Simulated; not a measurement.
Species: sum formula H4SiO3 (charge 0, singlet). 
Structure (B3LYP-D3(BJ)/def2-TZVP minimum search):
```
Si
O 1 1.6348
H 2 0.9613 1 118.21
O 1 1.6377 2 109.17 3 -45.13
H 4 0.9606 1 117.30 2 147.31
O 1 1.6461 2 114.29 3 72.17
H 6 0.9602 1 118.55 2 65.02
H 1 1.4697 2 104.44 3 -166.65
```


Property: enthalpy of formation at 298 K (from the atomisation energy, B3LYP-D3(BJ)/def2-TZVP harmonic zero-point and thermal terms from the program, and the atoms' enthalpies of formation in the G2/97 table, which holds older values for B and Si; no spin-orbit terms, and no core term in the frozen-core levels), in eV. Valence correlation only, unless marked. Open shells are spin-unrestricted. No spin-orbit coupling. Non-relativistic. The coupled-cluster limit lacks core correlation, which all-electron functionals hold. CBS(X,Y): correlation extrapolated as X^-3; Hartree-Fock from the larger set.

| level | program | enthalpy of formation at 298 K (eV) | minus last row |
|---|---|---|---|
| HF/cc-pV(D+d)Z | unnamed code | 0.91 | 11.32 |
| BHLYP/def2-TZVPD | unnamed code | -8.41 | 2.00 |
| HSE06/def2-TZVPD | unnamed code | -9.37 | 1.04 |
| LC-wPBE-D3(BJ)/def2-TZVPD | unnamed code + dftd3 | -9.82 | 0.59 |
| MP2/STO-3G | unnamed code | -1.29 | 9.12 |
| MP2/6-31G | unnamed code | -1.89 | 8.52 |
| MP2/aug-cc-pV(D+d)Z | unnamed code | -8.62 | 1.79 |
| RI-MP2/aug-cc-pV(T+d)Z | unnamed code | -10.49 | -0.08 |
| RI-MP2/CBS(aug-cc-pV(T+d)Z,aug-cc-pV(Q+d)Z) | unnamed code | -11.37 | -0.96 |
| CCSD/STO-3G | unnamed code | -2.07 | 8.34 |
| CCSD/CBS(cc-pV(T+d)Z,cc-pV(Q+d)Z) | unnamed code | -9.80 | 0.61 |
| CCSD(T)/6-31G* | unnamed code | -6.01 | 4.40 |
| CCSD(T)/aug-cc-pV(Q+d)Z | unnamed code | -10.07 | 0.34 |
| CCSD(T) with core electrons (1s frozen past Ne)/cc-pwCVTZ | unnamed code | -9.39 | 1.02 |
| CCSD(T)/CBS(aug-cc-pV(T+d)Z,aug-cc-pV(Q+d)Z) | unnamed code | -10.41 | 0.00 |
